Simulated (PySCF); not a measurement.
Gas-phase reaction: CH3COOH + 2 C3H6 (cyclic) = 2 C2H2 (acetylene) + 2 CH3OCH3

Energies from PySCF, thermal terms from the rigid-rotor harmonic-oscillator model, ideal gas at 1 bar. The comparison is the NASA 1993 polynomial table, which mixes measured and estimated data. † marks an energy on the PBE0/def2-TZVP geometry and frequencies; other levels use their own. MP2 freezes the core. 6-31G* has spherical d functions here. All species are closed-shell singlets. B3LYP is the form with VWN-RPA correlation. MP2 isn't extrapolated to the basis-set limit.

| level | ΔH°(298 K), kJ |
|---|---|
| table | 413.8 |
| B3LYP/6-31G* | 430.5 |
| B3LYP/def2-TZVP† | … |
| BLYP/def2-TZVP† | 368.6 |
| HF/6-31G* | 412.9 |
| HF/def2-TZVP† | 377.4 |
| MP2/def2-SVP† | … |
| MP2/def2-TZVPP† | … |
| PBE/def2-SVP | 504.2 |
| PBE0/def2-QZVP† | 485.7 |
| r2SCAN/def2-TZVP† | … |
| LDA/def2-TZVP† | 543.2 |

Q: Some entries are withheld; supply them.

A: 
- B3LYP/def2-TZVP†, ΔH°(298 K), kJ: 400.1
- MP2/def2-SVP†, ΔH°(298 K), kJ: 469.7
- MP2/def2-TZVPP†, ΔH°(298 K), kJ: 433.4
- r2SCAN/def2-TZVP†, ΔH°(298 K), kJ: 468.3
